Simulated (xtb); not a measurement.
**CH8AlN (Al(NH2Me)H3): GFN2-xTB**

Aim: the energy change on altering one bond length of CH8AlN (Al(NH2Me)H3) at GFN2-xTB, from 2 runs. 

The calculation is run with xtb 6.7.1.

3 further runs of the same task are left out: 3 set aside as unsound or not needed.

## 1. The structure to begin with

The species is CH8AlN (11 atoms), meant as a singlet with charge 0. As SMILES, `[H][Al]([H])([H])<-[NH2]C`. Geometry: a GFN2-xTB relaxation, a rough one for these elements and not checked as a minimum.

Bond lengths: Al1–N2 2.045 Å, N2–C3 1.462 Å, N2–H4 1.019 Å, N2–H5 1.019 Å, C3–H6 1.093 Å, C3–H7 1.089 Å, C3–H8 1.089 Å, Al1–H9 1.571 Å, Al1–H10 1.571 Å, Al1–H11 1.573 Å. Some angles: Al1–N2–C3 111.7°, Al1–N2–H4 109.2°, Al1–N2–H5 108.8°, C3–N2–H4 110.2°, C3–N2–H5 110.2°, N2–Al1–H9 98.8°, N2–Al1–H10 98.6°, N2–Al1–H11 95.9°, N2–C3–H6 112.8°, N2–C3–H7 108.6°.

## 2. Energy and gradient at GFN2-xTB

xcontrol

```
$chrg 0
$spin 0
$end
```

start.xyz

```xyz
11
start
Al    -0.22891000    -0.37298000    -1.54897000
N     -0.26004000    -0.44474000     0.49412000
C      0.42376000     0.70422000     1.08550000
H      0.17498000    -1.31208000     0.80555000
H     -1.22960000    -0.47637000     0.80652000
H      0.41596000     0.68439000     2.17801000
H      1.45232000     0.71643000     0.72914000
H     -0.06053000     1.61390000     0.73453000
H      1.32702000    -0.38872000    -1.76618000
H     -0.98903000     0.98729000    -1.74750000
H     -1.02593000    -1.71134000    -1.77074000
```

Launch:

```bash
$ xtb -I xcontrol --grad --json -- start.xyz > out.txt 2> xtb.err
```

Output:

```text
* xtb version 6.7.1
[...]
          :  # basis functions                  26          :
[...]
          :  # electrons                        20          :
[...]
          :  Hamiltonian                  GFN2-xTB          :
[...]
          :  net charge                          0          :
          :  unpaired electrons                  0          :
[...]
   *** convergence criteria satisfied after 11 iterations ***
[...]
         ::                     SUMMARY                     ::
         :::::::::::::::::::::::::::::::::::::::::::::::::::::
         :: total energy             -10.223446877731 Eh    ::
         :: gradient norm              0.000272076821 Eh/a0 ::
         :: HOMO-LUMO gap              6.174405251314 eV    ::
         ::.................................................::
         :: SCC energy               -10.338013285848 Eh    ::
         :: -> isotropic ES            0.041161771277 Eh    ::
         :: -> anisotropic ES          0.014215975737 Eh    ::
         :: -> anisotropic XC          0.000608745135 Eh    ::
         :: -> dispersion             -0.005604149370 Eh    ::
         :: repulsion energy           0.114566408117 Eh    ::
         :: add. restraining           0.000000000000 Eh    ::
         :: total charge              -0.000000000000 e     ::
         :::::::::::::::::::::::::::::::::::::::::::::::::::::
[...]
        10        2.0000           -0.3760892             -10.2339 (HOMO)
        11                         -0.1491839              -4.0595 (LUMO)
[...]
     #   Z          covCN         q      C6AA      α(0)
     1  13 Al       3.416     0.332    94.183    19.776
     2   7 N        3.381    -0.220    25.790     7.543
     3   6 C        3.714    -0.045    21.515     6.627
     4   1 H        0.860     0.187     1.174     1.698
     5   1 H        0.860     0.187     1.173     1.697
     6   1 H        0.924     0.048     2.351     2.398
     7   1 H        0.925     0.078     1.995     2.209
     8   1 H        0.925     0.079     1.993     2.208
     9   1 H        0.876    -0.211    11.763     5.370
    10   1 H        0.876    -0.212    11.780     5.374
    11   1 H        0.875    -0.223    12.743     5.589
[...]
molecular dipole:
                 x           y           z       tot (Debye)
 q only:        0.096       0.146       1.862
   full:        0.019       0.017       2.118       5.384
molecular quadrupole (traceless):
[...]
          | TOTAL ENERGY              -10.223446877731 Eh   |
          | GRADIENT NORM               0.000272076821 Eh/α |
          | HOMO-LUMO GAP               6.174405251314 eV   |
           -------------------------------------------------
[...]
```

Standard error:

```text
normal termination of xtb
```

Run time: 0.047 s. Hardware: 1 thread of Intel Xeon Platinum 8259CL at 2.50GHz (Skylake/Cascade Lake), shared host.

## 3. The distorted shape

xcontrol

```
$scc
   broydamp=0.2
$end
```

mol.coord

```
$coord
      1.073545852495      1.824260342490     -2.508052071508  al
      1.014718678236      1.688653595787      1.352828476454  n
      2.306913402255      3.859873323937      2.470374712035  c
      1.836787336971      0.049618538854      1.941345883446  h
     -0.817484183156      1.628881558465      1.943178917787  h
      2.292173538483      3.822400054886      4.534919400450  h
      4.250610105000      3.882946879919      1.796951910263  h
      1.391737937360      5.578919384987      1.807137534075  h
      4.013827421584      1.794516053289     -2.918519483038  h
     -0.362872769355      4.394798098035     -2.883219399030  h
     -1.938726723037     -3.233963906117     -3.346213637920  h
$end
```

Launch:

```bash
$ xtb mol.coord --gfn 2 --norestart --grad -I xcontrol > run.log
```

Output:

```text
* xtb version 6.7.1
[...]
          :  # basis functions                  26          :
[...]
          :  # electrons                        20          :
[...]
          :  Hamiltonian                  GFN2-xTB          :
[...]
          :  net charge                          0          :
          :  unpaired electrons                  0          :
[...]
   *** convergence criteria satisfied after 15 iterations ***
[...]
         ::                     SUMMARY                     ::
         :::::::::::::::::::::::::::::::::::::::::::::::::::::
         :: total energy             -10.121305252717 Eh    ::
         :: gradient norm              0.047618110466 Eh/a0 ::
         :: HOMO-LUMO gap              2.080440404477 eV    ::
         ::.................................................::
         :: SCC energy               -10.230608484853 Eh    ::
         :: -> isotropic ES            0.047356830178 Eh    ::
         :: -> anisotropic ES          0.012941211323 Eh    ::
         :: -> anisotropic XC         -0.001692766563 Eh    ::
         :: -> dispersion             -0.005708611001 Eh    ::
         :: repulsion energy           0.109303232136 Eh    ::
         :: add. restraining           0.000000000000 Eh    ::
         :: total charge              -0.000000000000 e     ::
         :::::::::::::::::::::::::::::::::::::::::::::::::::::
[...]
        10        2.0000           -0.3210792              -8.7370 (HOMO)
        11                         -0.2446245              -6.6566 (LUMO)
[...]
     #   Z          covCN         q      C6AA      α(0)
     1  13 al       2.541     0.363    95.016    19.980
     2   7 n        3.381    -0.224    25.881     7.556
     3   6 c        3.714    -0.052    21.630     6.645
     4   1 h        0.860     0.195     1.133     1.667
     5   1 h        0.860     0.195     1.132     1.667
     6   1 h        0.924     0.057     2.235     2.338
     7   1 h        0.925     0.084     1.939     2.177
     8   1 h        0.925     0.084     1.938     2.177
     9   1 h        0.876    -0.161     8.327     4.518
    10   1 h        0.876    -0.162     8.343     4.522
    11   1 h        0.000    -0.379   105.825    18.810
[...]
molecular dipole:
                 x           y           z       tot (Debye)
 q only:        0.992       1.651       2.183
   full:        0.859       1.425       2.385       7.392
molecular quadrupole (traceless):
[...]
          | TOTAL ENERGY              -10.121305252717 Eh   |
          | GRADIENT NORM               0.047618110466 Eh/α |
          | HOMO-LUMO GAP               2.080440404477 eV   |
           -------------------------------------------------
[...]
```

Standard error:

```text
normal termination of xtb
```

Run time: 0.051 s. Hardware: 1 thread of Intel Xeon Platinum 8259CL at 2.50GHz (Skylake/Cascade Lake), shared host.

## 4. Results

Level: GFN2-xTB.

| quantity | value |
| --- | --- |
| first shape: total energy | -10.22345 Eh |
| first shape: dipole moment | 5.38 D |
| first shape: HOMO energy | -10.23 eV |
| first shape: LUMO energy | -4.06 eV |
| first shape: HOMO–LUMO gap | 6.17 eV |
| first shape: dispersion energy | -14.71 kJ/mol |
| first shape: largest force on an atom | 0.010 eV/Å |
| first shape: mean polarisability (D4 model) | 60.5 bohr³ |
| distorted shape: total energy | -10.12131 Eh |
| distorted shape: dipole moment | 7.39 D |
| distorted shape: HOMO energy | -8.74 eV |
| distorted shape: LUMO energy | -6.66 eV |
| distorted shape: HOMO–LUMO gap | 2.08 eV |
| distorted shape: dispersion energy | -14.99 kJ/mol |
| distorted shape: largest force on an atom | 1.965 eV/Å |
| distorted shape: mean polarisability (D4 model) | 72.1 bohr³ |
| energy change with the Al1–H11 bond stretched from 1.573 to 3.147 Å | 2.779 eV |

What this shows: With the Al1–H11 bond stretched from 1.573 to 3.147 Å the energy rises by 2.78 eV (64 kcal/mol). Mulliken charges (first shape) run from -0.22 on H11 to +0.33 on Al1. Mulliken charges (distorted shape) run from -0.38 on H11 to +0.36 on Al1.
